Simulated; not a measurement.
Molecule: CH4FSi, net charge 0, doublet state. SMILES: [CH2][SiH2]F
Structure (B3LYP-D3(BJ)/def2-TZVP minimum search):
```xyz
7

C      1.5314     0.3493     0.1484
Si    -0.3005     0.3165     0.1960
F     -0.8377    -0.9993    -0.5586
H      2.1371    -0.5331     0.3238
H      2.0945     1.2586    -0.0293
H     -0.8135     0.2375     1.5832
H     -0.8599     1.5032    -0.4853
```
Charge 0, spin multiplicity 2.

Wanted: enthalpy of formation at 298 K, in kcal/mol. Terms: dispersion terms only where a functional's name holds one; spin-orbit terms left out; open shells spin-unrestricted; valence correlation only; non-relativistic; six Cartesian d functions in 6-31G* and its kin unless marked 5d. CBS(X,Y): correlation extrapolated as X^-3; Hartree-Fock from the larger set. Ab initio and DFT rows: single points at B3LYP-D3(BJ) geometries, with unscaled harmonic terms from B3LYP/6-31G* at its own minima, enthalpies of formation by atomisation with measured atoms.

| species | coefficient | E at PBE/6-31G*, Eh | E at wB97M-V/def2-TZVPD, Eh | H(298 K) - E, kcal/mol |
|---|---|---|---|---|
| [CH2][SiH2]F | +1 | -429.50449 | -429.84376 | 30.80 |
| C atom | -1 | -37.78288 | -37.84643 | - |
| F atom | -1 | -99.61359 | -99.74647 | - |
| H atom | -4 | -0.49743 | -0.49411 | - |
| Si atom | -1 | -289.20204 | -289.35271 | - |

The atoms take no thermal term, since their enthalpies of formation at 0 K are used: the result is the sum of coefficient times E, plus the molecule's thermal term, plus number times (enthalpy of formation minus H(298) - H(0)) over the atoms. Measured values of the atoms (G2/97 table in ASE), kcal/mol:

| atom | number | enthalpy of formation of the gas at 0 K | H(298) - H(0) of the element's standard state |
|---|---|---|---|
| C | 1 | 169.98 | 0.25 |
| F | 1 | 18.47 | 1.05 |
| H | 4 | 51.63 | 1.01 |
| Si | 1 | 106.60 | 0.76 |

Coupled cluster is a level with limits of its own, used here on species with T1 under 0.025 (0.045 for open shells) and stable references: CCSD(T)/CBS(cc-pV(T+d)Z,cc-pV(Q+d)Z). Value to compare with, CCSD(T)/CBS(cc-pV(T+d)Z,cc-pV(Q+d)Z): -54.5 kcal/mol. 1 Eh = 627.5095 kcal/mol.

### Question
Work the quantity out at each level, and compare with CCSD(T)/CBS(cc-pV(T+d)Z,cc-pV(Q+d)Z).

### Answer

- PBE/6-31G*: the sum of coefficient times E is -0.91626 Eh, or -574.96 kcal/mol; the thermal terms add 30.80; the atoms' measured terms add 495.47. Result: -48.7 kcal/mol. Its difference against CCSD(T)/CBS(cc-pV(T+d)Z,cc-pV(Q+d)Z) is 5.8 kcal/mol.
- wB97M-V/def2-TZVPD: the sum of coefficient times E is -0.92171 Eh, or -578.38 kcal/mol; the thermal terms add 30.80; the atoms' measured terms add 495.47. Result: -52.1 kcal/mol. Its difference against CCSD(T)/CBS(cc-pV(T+d)Z,cc-pV(Q+d)Z) is 2.4 kcal/mol.
